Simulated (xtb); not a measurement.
xtb input:

```bash
xtb mol.xyz --gfnff --opt tight --chrg 1 --uhf 0
```
mol.xyz:
```
2

Be    -0.00000000    -0.00000000    -0.26442914
H      0.00000000     0.00000000     1.05771654
```

Problem. Which total energy does the run end on?

Solution. 1.37124 Eh (GFN-FF).
